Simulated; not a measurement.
System: C$_{2}$H$_{6}$Cl$_{3}$NSi, net charge 0, singlet state. 
Structure (B3LYP-D3(BJ)/def2-TZVP minimum search):
SMILES: CN(C)[Si](Cl)(Cl)Cl
```xyz
13

C     -2.4456    -0.6024    -0.4403
N     -1.3750     0.3845    -0.3674
C     -1.8641     1.7425    -0.1626
Si     0.2140    -0.0531     0.0004
Cl     0.5426    -0.3724     2.0088
Cl     1.5007     1.4280    -0.5804
Cl     0.7023    -1.7917    -0.9617
H     -3.1244    -0.3498    -1.2599
H     -3.0271    -0.6339     0.4884
H     -2.0442    -1.5955    -0.6292
H     -2.5370     2.0189    -0.9794
H     -2.4153     1.8333     0.7806
H     -1.0403     2.4527    -0.1498
```


Property: enthalpy of formation at 298 K (from the atomisation energy, B3LYP-D3(BJ)/def2-TZVP harmonic zero-point and thermal terms from the program, and the atoms' enthalpies of formation in the G2/97 table, which holds older values for B and Si; no spin-orbit terms, and no core term in the frozen-core levels), in kcal/mol. Correlated levels leave the core frozen unless marked. Open shells are spin-unrestricted. No spin-orbit coupling. No relativistic terms. The coupled-cluster limit lacks core correlation, which all-electron functionals hold. CBS(X,Y): correlation extrapolated as X^-3; Hartree-Fock from the larger set.

```
level                                                             program  enthalpy of formation at 298 K (kcal/mol)
---------------------------------------------------------  --------------  -----------------------------------------
SVWN5/def2-TZVPD                                                  unnamed                                     -303.4
PBE/def2-TZVPD                                                    unnamed                                     -150.7
B2PLYP-D3(BJ)/def2-TZVPD                                  unnamed + dftd3                                     -128.1
MP2/6-31G*                                                        unnamed                                      -39.2
CCSD/aug-cc-pV(T+d)Z                                              unnamed                                      -92.8
CCSD(T) with core electrons (1s frozen past Ne)/cc-pwCVTZ         unnamed                                     -109.5
CCSD(T)/CBS(cc-pV(T+d)Z,cc-pV(Q+d)Z)                              unnamed                                     -142.5
```
